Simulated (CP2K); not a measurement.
# BSiH5F− (SMILES F[BH2-][SiH3]) at PM3, part 2 of 2

CP2K 2026.2. Earlier steps stand in the parts before.

### Step 3. The distorted shape, same level

Contents of calc.inp:

```
&FORCE_EVAL
  METHOD QS
  &DFT
    CHARGE -1
    &QS
      METHOD PM3
      EPS_DEFAULT 1.0E-10
      &SE
        &COULOMB
          CUTOFF [angstrom] 50
          RC_RANGE [angstrom] 0
        &END COULOMB
        &EXCHANGE
          CUTOFF [angstrom] 50
          RC_RANGE [angstrom] 0
        &END EXCHANGE
      &END SE
    &END QS
    &POISSON
      PERIODIC NONE
      POISSON_SOLVER ANALYTIC
    &END POISSON
    ! SCF settings
    &SCF
      SCF_GUESS ATOMIC
      EPS_SCF 1.0E-06
      MAX_SCF 50
      &OT
        MINIMIZER CG
        PRECONDITIONER FULL_ALL
      &END OT
      &OUTER_SCF
        EPS_SCF 1.0E-06
        MAX_SCF 5
      &END OUTER_SCF
    &END SCF
    ! extra output
    &PRINT
      &MOMENTS
        PERIODIC F
        REFERENCE COM
        MAX_MOMENT 1
      &END MOMENTS
      &MO_CUBES
        NLUMO 3
        NHOMO -1
        WRITE_CUBE F
      &END MO_CUBES
      &HIRSHFELD OFF
      &END HIRSHFELD
    &END PRINT
  &END DFT
  ! atoms, cell and kinds
  &SUBSYS
    ! box in angstrom
    &CELL
      ABC 13.9 13.1 14
      PERIODIC NONE
    &END CELL
    &COORD
      F     -1.970328     0.561587    -0.473361
      B     -0.532338     0.487997    -0.713801
      Si     0.421952    -0.119433     0.917119
      H     -0.172388     1.609287    -1.059351
      H     -0.335260    -0.442010    -1.839350
      H      0.341032     0.693557     2.166579
      H      1.909512    -0.247963     0.817289
      H      0.107872    -1.457983     1.498059
    &END COORD
    &TOPOLOGY
      &CENTER_COORDINATES
      &END CENTER_COORDINATES
    &END TOPOLOGY
  &END SUBSYS
  ! extra output
  &PRINT
    &FORCES ON
    &END FORCES
  &END PRINT
&END FORCE_EVAL
&GLOBAL
  PROJECT_NAME calc
  RUN_TYPE ENERGY_FORCE
  PRINT_LEVEL MEDIUM
&END GLOBAL
```

The run is started by

```bash
$ OMP_NUM_THREADS=1 cp2k.psmp calc.inp > calc.out
```

The log of the run:

```text
CP2K| version string:                                       CP2K version 2026.2
 CP2K| Input file name                                                  calc.inp

 GLOBAL| Basis set file name                                           BASIS_SET
 GLOBAL| Potential file name                                           POTENTIAL
 GLOBAL| Coordinate file name                                      __STD_INPUT__
 GLOBAL| Method name                                                        CP2K
 GLOBAL| Project name                                                       calc
 GLOBAL| Run type                                                   ENERGY_FORCE
 GLOBAL| FFT library                                                       FFTW3
 GLOBAL| Diagonalization library                                       ScaLAPACK
 GLOBAL| Global print level                                               MEDIUM
 GLOBAL| Total number of message passing processes                             1
 GLOBAL| Number of threads for this process                                    1
 GLOBAL| CPU model name                                                  UNKNOWN

 CELL| Volume [angstrom^3]:                                          2549.260000
 CELL| Vector a [angstrom]:      13.900     0.000     0.000   |a| =    13.900000
 CELL| Vector b [angstrom]:       0.000    13.100     0.000   |b| =    13.100000
 CELL| Vector c [angstrom]:       0.000     0.000    14.000   |c| =    14.000000
 CELL| Angle (b,c), alpha [degree]:                                    90.000000
 CELL| Angle (a,c), beta  [degree]:                                    90.000000
 CELL| Angle (a,b), gamma [degree]:                                    90.000000
 CELL| Numerically orthorhombic:                                             YES
 CELL| Periodicity                                                          NONE

 GENERATE|  Preliminary Number of Bonds generated:                             0
 GENERATE|  Achieved consistency in connectivity generation.

                                   2008 - 2015

 SEMIEMPIRICAL|                             Coulomb Integral cutoff/taper values
 SEMIEMPIRICAL| Cutoff [a.u.]                                             94.486
 SEMIEMPIRICAL| Taper  [a.u.]                                             94.486
 SEMIEMPIRICAL| Range  [a.u.]                                              0.000

 SEMIEMPIRICAL|                            Exchange Integral cutoff/taper values
 SEMIEMPIRICAL| Cutoff [a.u.]                                             94.486
 SEMIEMPIRICAL| Taper  [a.u.]                                             94.486
 SEMIEMPIRICAL| Range  [a.u.]                                              0.000

 ATOMIC KIND INFORMATION

  1. Atomic kind: F                                     Number of atoms:       1

     Orbital Basis Set                                           Fluorine_STO-6G

       Number of orbital shell sets:                                           2
       Number of orbital shells:                                               2
       Number of primitive Cartesian functions:                               12
       Number of Cartesian basis functions:                                    4
       Number of spherical basis functions:                                    4
       Norm type:                                                              2

     AE Potential information for                                       Fluorine
       Gaussian exponent of the core charge distribution:               3.858025
       Electronic configuration (s p d ...):                       2   5   0   0

  2. Atomic kind: B                                     Number of atoms:       1

     Orbital Basis Set                                              Boron_STO-6G

       Number of orbital shell sets:                                           2
       Number of orbital shells:                                               2
       Number of primitive Cartesian functions:                               12
       Number of Cartesian basis functions:                                    4
       Number of spherical basis functions:                                    4
       Norm type:                                                              2

     AE Potential information for                                          Boron
       Gaussian exponent of the core charge distribution:               2.974420
       Electronic configuration (s p d ...):                       2   1   0   0

  3. Atomic kind: Si                                    Number of atoms:       1

     Orbital Basis Set                                            Silicon_STO-6G

       Number of orbital shell sets:                                           2
       Number of orbital shells:                                               2
       Number of primitive Cartesian functions:                               12
       Number of Cartesian basis functions:                                    4
       Number of spherical basis functions:                                    4
       Norm type:                                                              2

     AE Potential information for                                        Silicon
       Gaussian exponent of the core charge distribution:               1.623245
       Electronic configuration (s p d ...):                       2   2   0   0

  4. Atomic kind: H                                     Number of atoms:       5

     Orbital Basis Set                                           Hydrogen_STO-6G

       Number of orbital shell sets:                                           1
       Number of orbital shells:                                               1
       Number of primitive Cartesian functions:                                6
       Number of Cartesian basis functions:                                    1
       Number of spherical basis functions:                                    1
       Norm type:                                                              2

     AE Potential information for                                       Hydrogen
       Gaussian exponent of the core charge distribution:              12.500000
       Electronic configuration (s p d ...):                       1   0   0   0

 MOLECULE KIND INFORMATION

 All atoms are their own molecule, skipping detailed information

 TOTAL NUMBERS AND MAXIMUM NUMBERS

  Total number of            - Atomic kinds:                                   4
                             - Atoms:                                          8
                             - Shell sets:                                    11
                             - Shells:                                        11
                             - Primitive Cartesian functions:                 66
                             - Cartesian basis functions:                     17
                             - Spherical basis functions:                     17

  Maximum angular momentum of the orbital basis functions:                     1

 MODULE QUICKSTEP: ATOMIC COORDINATES IN ANGSTROM

   Atom Kind Element         X             Y             Z       Z(eff)     Mass
      1    1 F     9      5.010080      7.035935      6.363024   7.0000  18.9984
      2    2 B     5      6.448070      6.962345      6.122585   3.0000  10.8110
      3    3 Si   14      7.402360      6.354915      7.753505   4.0000  28.0855
[... 4 lines of this table left out ...]
      8    4 H     1      7.088280      5.016365      8.334445   1.0000   1.0079

 SCF PARAMETERS         Density guess:                                    ATOMIC
                        --------------------------------------------------------
                        max_scf:                                              50
                        max_scf_history:                                       0
                        max_diis:                                              4
                        --------------------------------------------------------
                        eps_scf:                                        1.00E-06
                        eps_scf_history:                                0.00E+00
                        eps_diis:                                       0.00E+00
                        eps_eigval:                                     1.00E-05
                        --------------------------------------------------------
                        level_shift [a.u.]:                             0.000000
                        --------------------------------------------------------
                        Outer loop SCF in use
                        No variables optimised in outer loop
                        eps_scf                                         1.00E-06
                        max_scf                                                5
                        No outer loop optimization
                        step_size                                       5.00E-01

 PW_GRID| Information for grid number                                          1
 PW_GRID| Cutoff [a.u.]                                                      1.0
 PW_GRID| spherical cutoff:                                                   NO
 PW_GRID|   Bounds   1             -6       5                Points:          12
 PW_GRID|   Bounds   2             -6       5                Points:          12
 PW_GRID|   Bounds   3             -6       5                Points:          12
 PW_GRID| Volume element (a.u.^3)   9.956         Volume (a.u.^3)     17203.2594
 PW_GRID| Grid span                                                    FULLSPACE

 POISSON| Solver                                                        ANALYTIC
 POISSON| Periodicity                                                       NONE

 Extrapolation method: initial_guess

 Number of electrons:                                                         20
 Number of occupied orbitals:                                                 10
 Number of molecular orbitals:                                                10

 Number of orbital functions:                                                 17
 Number of independent orbital functions:                                     17

 SCF WAVEFUNCTION OPTIMIZATION

  ----------------------------------- OT ---------------------------------------
  Minimizer      : CG                  : conjugate gradient
  Preconditioner : FULL_ALL            : diagonalization, state selective
  Precond_solver : DEFAULT
  Line search    : 2PNT                : 2 energies, one gradient
  stepsize       :    0.15000000                  energy_gap     :    0.08000000
  eps_taylor     :   0.10000E-15                  max_taylor     :             4
  ----------------------------------- OT ---------------------------------------

  Step     Update method      Time    Convergence         Total energy    Change
  ------------------------------------------------------------------------------
     1 OT CG       0.15E+00    0.0     0.47997761       -20.8699310519 -2.09E+01
     - OT LS       0.91E-01    0.0                      -21.9123753088
     2 OT CG       0.91E-01    0.0     0.32433986       -22.2488660894 -1.38E+00
[... 95 lines of this table left out ...]
    50 OT CG       0.13E+00    0.0     0.00000160       -23.8498039450 -6.68E-11

  Leaving inner SCF loop after reaching    50 steps.

  Core-core repulsion energy [eV]:                            724.54521255069960
  Core Hamiltonian energy [eV]:                             -1077.97631575434912
  Two-electron integral energy [eV]:                         -591.11013369634031
  Electronic energy [eV]:                                   -1373.53138260251922

  Total energy [eV]:                                         -648.98617005181961

  Atomic reference energy [eV]:                               645.48249412971006
  Heat of formation [kcal/mol]:                               -80.79669259078611

  outer SCF iter =    1 RMS gradient =   0.16E-05 energy =        -23.8498039450

  ----------------------------------- OT ---------------------------------------
  Minimizer      : CG                  : conjugate gradient
  Preconditioner : FULL_ALL            : diagonalization, state selective
  Precond_solver : DEFAULT
  Line search    : 2PNT                : 2 energies, one gradient
  stepsize       :    0.15000000                  energy_gap     :    0.08000000
  eps_taylor     :   0.10000E-15                  max_taylor     :             4
  ----------------------------------- OT ---------------------------------------

  Step     Update method      Time    Convergence         Total energy    Change
  ------------------------------------------------------------------------------
     1 OT CG       0.15E+00    0.0     0.00000104       -23.8498039451 -2.80E-11
     - OT LS       0.39E+00    0.0                      -23.8498039451
     2 OT CG       0.39E+00    0.0     0.00000022       -23.8498039451 -3.57E-11

  *** SCF run converged in     2 steps ***

  Core-core repulsion energy [eV]:                            724.54521255069960
  Core Hamiltonian energy [eV]:                             -1077.97645636591915
  Two-electron integral energy [eV]:                         -591.10985247666667
  Electronic energy [eV]:                                   -1373.53138260425249

  Total energy [eV]:                                         -648.98617005355300

  Atomic reference energy [eV]:                               645.48249412971006
  Heat of formation [kcal/mol]:                               -80.79669263075856

  outer SCF iter =    2 RMS gradient =   0.22E-06 energy =        -23.8498039451
  outer SCF loop converged in   2 iterations or  102 steps

 POPULATION ANALYSIS

  # Atom   Element   Kind        Atomic population                    Net charge
       1      F         1                 7.341773                     -0.341773
       2      B         2                 2.870744                      0.129256
       3      Si        3                 4.011181                     -0.011181
[... 4 lines of this table left out ...]
       8      H         4                 1.152774                     -0.152774
 # Total charge                          20.000000                     -1.000000

 SE_DIPOLE| Dipole type                                             non-periodic
 SE_DIPOLE| Moment [a.u.]          -0.24256511       0.10559985      -0.76450249
 SE_DIPOLE| Moment [Debye]         -0.61653895       0.26840801      -1.94317132
 SE_DIPOLE| Derivative [a.u.]       0.00000000       0.00000000       0.00000000

 *** WARNING in qs_scf_post_se.F:140 :: Printing of MO cube files not ***
 *** implemented for Semi-Empirical method.                           ***

 ENERGY| Total FORCE_EVAL ( QS ) energy [hartree]            -23.849803945095466

 FORCES| Atomic forces [hartree/bohr]
 FORCES|   Atom     x               y               z               |f|
 FORCES|      1  4.26619497E-02 -3.55616759E-03 -5.51636352E-03   4.31638569E-02
 FORCES|      2 -5.30857295E-02 -1.82724637E-02 -4.01899734E-02   6.90449967E-02
 FORCES|      3  1.10148707E-02 -3.54392430E-03  6.42074668E-03   1.32330180E-02
[... 5 lines of this table left out ...]
 FORCES| Sum    -5.20417043E-16 -2.01227923E-16 -2.91433544E-16
 FORCES| Total atomic force                                       6.29491927E-16

 MEMORY| Estimated peak process memory [MiB]                                 139

 -------------------------------------------------------------------------------
 ----                             MULTIGRID INFO                            ----
 -------------------------------------------------------------------------------
 total grid count     :          1806              cutoff [a.u.]            1.00

 -------------------------------------------------------------------------------
 -                                                                             -
 -                                T I M I N G                                  -
 -                                                                             -
 -------------------------------------------------------------------------------
 SUBROUTINE                       CALLS  ASD         SELF TIME        TOTAL TIME
                                MAXIMUM       AVERAGE  MAXIMUM  AVERAGE  MAXIMUM
 CP2K                                 1  1.0    0.004    0.004    0.774    0.774
 qs_forces                            1  2.0    0.000    0.000    0.763    0.763
 qs_energies                          1  3.0    0.000    0.000    0.761    0.761
 scf_env_do_scf                       1  4.0    0.000    0.000    0.758    0.758
 scf_env_do_scf_inner_loop          102  5.0    0.007    0.007    0.744    0.744
 qs_scf_new_mos                     102  6.0    0.001    0.001    0.664    0.664
 qs_scf_loop_do_ot                  102  7.0    0.001    0.001    0.663    0.663
 ot_scf_mini                        102  8.0    0.001    0.001    0.618    0.618
 dbcsr_multiply_generic            1445 11.0    0.036    0.036    0.570    0.570
 ot_mini                            102  9.0    0.001    0.001    0.321    0.321
 qs_ot_get_derivative                52 10.0    0.000    0.000    0.265    0.265
 make_m2s                          2890 12.0    0.017    0.017    0.230    0.230
 qs_ot_get_p                        104  9.0    0.001    0.001    0.215    0.215
 qs_ot_get_derivative_diag           49 11.0    0.001    0.001    0.199    0.199
 multiply_cannon                   1445 12.0    0.095    0.095    0.161    0.161
 -------------------------------------------------------------------------------

 -------------------------------------------------------------------------------
```

Wall time 1.2 s (1 thread of Arm Neoverse N1, shared host); peak memory 0.14 GiB.

### Step 4. Results

What follows sums up all 2 parts.

At PM3:

```
                                                         quantity           value
                                        first shape: total energy    -23.86612 Eh
           first shape: heat of formation at this unrelaxed shape  -91.0 kcal/mol
                            first shape: largest force on an atom      3.018 eV/Å
                                    distorted shape: total energy    -23.84980 Eh
       distorted shape: heat of formation at this unrelaxed shape  -80.8 kcal/mol
                        distorted shape: largest force on an atom      3.550 eV/Å
energy change with the B2–H5 bond stretched from 1.228 to 1.473 Å        0.444 eV
```

What this shows: With the B2–H5 bond stretched from 1.228 to 1.473 Å the energy rises by 0.44 eV (10.2 kcal/mol). The first shape isn't relaxed at this level, so the change isn't measured from a minimum. The largest force (first shape) is 3.02 eV/Å: the shape isn't a stationary point for this species at this level.
